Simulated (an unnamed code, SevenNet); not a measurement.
For HgI2 (P4₂/nmc, No. 137), the machine-learned potential SevenNet-l3i5 (trained on PBE and PBE+U data) gives:

| Item | Result |
|---|---|
| lattice constant a | 4.496 Å |
| lattice parameter c | 14.101 Å |

Q: What does r²SCAN (PAW; the unnamed code) give for the same quantities?

A: 
- lattice constant a: 4.450 Å (shrinks by 1.0 %)
- lattice parameter c: 12.996 Å (decreases by 7.8 %)

Changes are worked out from the printed values.

Unless a cell is named, each level is at its own relaxed cell (SevenNet-l3i5 47.50, r²SCAN 42.90 Å³/atom).

Levels without +SOC leave out spin–orbit coupling, which shifts energies and cells of such heavy elements.

Caveats: HgI2 is layered, and the longer c of SevenNet-l3i5 comes from a wider gap between the layers, as expected of a potential trained on PBE data, which lack dispersion; the relaxation could not lower the start's symmetry, so the cell can be a saddle point above a distorted one (SevenNet-l3i5). The unnamed code's density-functional and Hartree–Fock values are scalar-relativistic unless marked +SOC, with PAW data made under PBE.
